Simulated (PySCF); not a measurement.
dihydrogen (H$_{2}$), singlet, at the geometry of the source list; MP2/cc-pVTZ (PySCF).

Starting point, a job that works:

Input for PySCF:
```python
from pyscf import gto, scf, mp

mol = gto.M(
    atom='''
H     0.000000    0.000000    0.368583
H     0.000000    0.000000   -0.368583
''',
    basis='cc-pvtz',
    charge=0,
    spin=0,
    verbose=4,
)

mf = scf.RHF(mol)
mf.kernel()

pt = mp.MP2(mf)
pt.kernel()
print('E(MP2) = %.10f' % pt.e_tot)
```

It converges to -1.16465 Eh.

Edit:
```diff
     atom='''
-H     0.000000    0.000000    0.368583
-H     0.000000    0.000000   -0.368583
+H     0.00000000    0.00000000    0.36858300
+H     0.00000000    0.00000000    0.03685830
 ''',
```

What happens when this is run?

Atom 2 was placed far too close to atom 1. The run ends without an error, but with the wrong result: -0.80407 Eh against -1.16465 Eh for the correct input (226.3 kcal/mol). Signs: nuclear repulsion 1.60 Eh in place of 0.72 Eh; MP2 correlation energy -0.0310 Eh in place of -0.0317 Eh.

Edit:
```diff
     charge=0,
-    spin=0,
+    spin=1,
 )
```

What does the program do after this edit?

spin was given the multiplicity 2S+1, but PySCF reads 2S. The program stops before any SCF cycle: `RuntimeError: Electron number 2 and spin 1 are not consistent`.

Edit:
```diff
 mf = scf.RHF(mol)
-mf.kernel()
+mf.kernel
+print('E =', mf.e_tot)
```

What does the program do after this edit?

mf.kernel was named but not called. The script prints E = 0, as no SCF has run by then; the correlated step runs the SCF itself and ends at -1.16465 Eh, so the printed SCF energy alone is wrong.

Edit:
```diff
     atom='''
-H     0.000000    0.000000    0.368583
-H     0.000000    0.000000   -0.368583
+H     0.00000000    0.00000000
+H     0.00000000    0.00000000   -0.36858300
 ''',
```

What happens when this is run?

The z coordinate of atom 1 was lost. The program stops before any SCF cycle: `ValueError: Zmatrix format error at L1 H     0.00000000    0.00000000   -0.36858300`.
